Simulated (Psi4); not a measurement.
# C2H3Al (AlH2(CCH)) at M06-L/def2-TZVP

Wanted: energy and forces of C2H3Al (AlH2(CCH)). Input form: a QCSchema input.

The results are computed with Psi4 1.11.

**1. The structure to begin with**

C2H3Al has 6 atoms, charge 0, and is taken as a singlet. SMILES: `[H][Al]([H])[C]#C`. The shape was changed from the relaxed one by the stated rule. At this shape the atoms don't form one bonded unit as the SMILES string has it.

Bond lengths: Al1–C4 1.944 Å, C4–C5 1.214 Å, Al1–H2 1.550 Å, C5–H6 1.056 Å. Angles: Al1–C4–C5 179.8°, H2–Al1–C4 122.5°, C4–C5–H6 179.9°.

**2. Energy and gradient at M06-L/def2-TZVP**

The input, input.json:

```json
{
 "schema_name": "qcschema_input",
 "schema_version": 1,
 "molecule": {
  "schema_name": "qcschema_molecule",
  "schema_version": 2,
  "symbols": ["Al", "H", "H", "C", "C", "H"],
  "geometry": [2.27809886, 0.00373599, 0.06654671, 5.20328152, 0.12528317, 0.15523155, -0.14040665, 4.68958215, -0.04801794, 0.43765679, -3.17463217, 0.03767169, -0.70623223, -5.16273744, 0.02703253, -1.69786601, -6.89442577, 0.01612881],
  "molecular_charge": 0,
  "molecular_multiplicity": 1,
  "fix_symmetry": "c1"
 },
 "driver": "gradient",
 "model": {
  "method": "m06-l",
  "basis": "def2-TZVP"
 },
 "keywords": {
  "puream": true,
  "e_convergence": 1e-09,
  "d_convergence": 1e-08,
  "scf_type": "pk",
  "dft_radial_points": 99,
  "dft_spherical_points": 590,
  "scf_properties": ["LOWDIN_CHARGES", "MULLIKEN_CHARGES", "DIPOLE"]
 }
}
```

On the command line:

```console
$ psi4 --qcschema input.json -n 1 --memory 1600MB
```

stdout:

```text
Psi4 1.11 release

gradient() will perform analytic gradient computation.

   => Loading Basis Set <=

    Name: DEF2-TZVP
    Role: ORBITAL
    Keyword: BASIS

         ---------------------------------------------------------
                                   SCF
                              RKS Reference
                        1 Threads,   1525 MiB Core
         ---------------------------------------------------------

  ==> Geometry <==

    Molecular point group: c1
    Full point group: C1

    Geometry (in Bohr), charge = 0, multiplicity = 1:

       Center              X                  Y                   Z               Mass
    ------------   -----------------  -----------------  -----------------  -----------------
         AL           1.136815062257     1.893254365919     0.016620033618    26.981538530000
         H            4.061997722257     2.014801545919     0.105304873618     1.007825032230
         H           -1.281690447743     6.579100525919    -0.097944616382     1.007825032230
         C           -0.703627007743    -1.285113794081    -0.012254986382    12.000000000000
         C           -1.847516027743    -3.273219064081    -0.022894146382    12.000000000000
         H           -2.839149807743    -5.004907394081    -0.033797866382     1.007825032230

  Running in c1 symmetry.

[... 126 lines left out ...]
   @RKS iter SAD:  -319.47558000377296   -3.19476e+02   0.00000e+00
[... 2 lines left out ...]
   @RKS iter   3:  -320.10714301942647   -3.68771e+00   4.22903e-03 DIIS/ADIIS
[... 2 lines left out ...]
   @RKS iter   6:  -320.27681229653217    1.33989e-03   4.52894e-04 DIIS/ADIIS
[... 2 lines left out ...]
   @RKS iter   9:  -320.28145315604507   -2.32774e-06   3.96511e-06 DIIS
[... 2 lines left out ...]
   @RKS iter  12:  -320.28145331199363   -1.88612e-09   9.16720e-08 DIIS
[... 2 lines left out ...]
  Energy and wave function converged.
[... 36 lines left out ...]
    Nuclear Repulsion Energy =             66.4353973383452399
[... 2 lines left out ...]
    DFT Exchange-Correlation Energy =     -30.4167823069614158
[... 2 lines left out ...]
    Total Energy =                       -320.2814533120896385
[... 16 lines left out ...]
 Dipole Z            :          0.0438245           -0.0212720            0.0225525
[... 68 lines left out ...]
  ==> DFT Potential <==

   => LibXC <=

    Version 7.1.2

   => Composite Functional: M06-L <=

    M06-L Meta-GGA XC Functional

    Deriv               =              1
    GGA                 =           TRUE
    Meta                =           TRUE

    Exchange Hybrid     =          FALSE
    MP2 Hybrid          =          FALSE

   => Exchange Functionals <=

    1.0000   XC_MGGA_X_M06_L

   => Correlation Functionals <=

    1.0000   XC_MGGA_C_M06_L

   => LibXC Density Thresholds  <==

    XC_MGGA_C_M06_L:  1.00E-12
    XC_MGGA_X_M06_L:  1.00E-15

   => Molecular Quadrature <=

    Radial Scheme          =       TREUTLER
    Pruning Scheme         =           NONE
    Nuclear Scheme         =       TREUTLER

    Blocking Scheme        =         OCTREE
    BS radius alpha        =              1
    Pruning alpha          =              1
    Radial Points          =             99
    Spherical Points       =            590
    Total Points           =         337033
    Total Blocks           =           2512
    Max Points             =            256
    Max Functions          =            114
    Weights Tolerance      =       1.00E-15

  -Total Gradient:
     Atom            X                  Y                   Z
    ------   -----------------  -----------------  -----------------
       1        0.029882643557    -0.019341721325     0.001106409752
       2       -0.002921829313    -0.000645130465    -0.000083888230
       3       -0.018553762188     0.038458905211    -0.000901277214
       4       -0.006924600520    -0.015097392485    -0.000161159795
       5       -0.004937431897    -0.009548467593     0.000017571589
       6        0.003505107486     0.006384528993     0.000023140439

	total time  =         15 seconds =       0.25 minutes

    Psi4 run time: 0:01:20.00
```

The result, in JSON:

```text
{
 "driver": "gradient",
 "model": {
  "method": "m06-l",
  "basis": "def2-TZVP"
 },
 "success": true,
 "return_result": [0.029882643557198777, -0.019341721324545764, 0.0011064097519315503, -0.0029218293125934935, -0.0006451304645247726, -8.388823034077841e-05, -0.018553762187540845, 0.03845890521128613, -0.0009012772143013098, -0.006924600520165747, -0.015097392485388467, -0.00016115979497140155, -0.004937431897046915, -0.009548467593003096, 1.7571589444233276e-05, 0.0035051074863721443, 0.006384528993230831, 2.3140439038541035e-05],
 "properties": {
  "calcinfo_nbasis": 117,
  "calcinfo_nmo": 117,
  "calcinfo_nalpha": 14,
  "calcinfo_nbeta": 14,
  "calcinfo_natom": 6,
  "nuclear_repulsion_energy": 66.43539733834524,
  "return_energy": -320.28145331208964,
  "return_gradient": [0.029882643557198777, -0.019341721324545764, 0.0011064097519315503, -0.0029218293125934935, -0.0006451304645247726, -8.388823034077841e-05, -0.018553762187540845, 0.03845890521128613, -0.0009012772143013098, -0.006924600520165747, -0.015097392485388467, -0.00016115979497140155, -0.004937431897046915, -0.009548467593003096, 1.7571589444233276e-05, 0.0035051074863721443, 0.006384528993230831, 2.3140439038541035e-05],
  "scf_one_electron_energy": -572.1600045073071,
  "scf_two_electron_energy": 215.85993616383365,
  "scf_xc_energy": -30.416782306961416,
  "scf_dipole_moment": [0.34837220912525857, -1.2180711716468204, 0.022552490147170742],
  "scf_total_energy": -320.28145331208964,
  "scf_total_gradient": [0.029882643557198777, -0.019341721324545764, 0.0011064097519315503, -0.0029218293125934935, -0.0006451304645247726, -8.388823034077841e-05, -0.018553762187540845, 0.03845890521128613, -0.0009012772143013098, -0.006924600520165747, -0.015097392485388467, -0.00016115979497140155, -0.004937431897046915, -0.009548467593003096, 1.7571589444233276e-05, 0.0035051074863721443, 0.006384528993230831, 2.3140439038541035e-05],
  "scf_iterations": 14
 }
}
```

Wall time 82 s (1 thread of Intel Xeon Platinum 8259CL at 2.50GHz (Skylake/Cascade Lake), shared host); peak memory 0.72 GiB.

**3. Outcome**

Level: M06-L/def2-TZVP.

| quantity | value |
| --- | --- |
| total energy | -320.28145 Eh |
| dipole moment | 3.22 D |
| HOMO energy | -5.85 eV |
| LUMO energy | -2.92 eV |
| HOMO–LUMO gap | 2.94 eV |
| largest force on an atom | 2.196 eV/Å |

**Reading.** One bond is far stretched, which a spin-restricted single reference describes badly; a broken-symmetry solution may lie lower. Mulliken charges run from -0.49 on C4 to +0.72 on Al1.
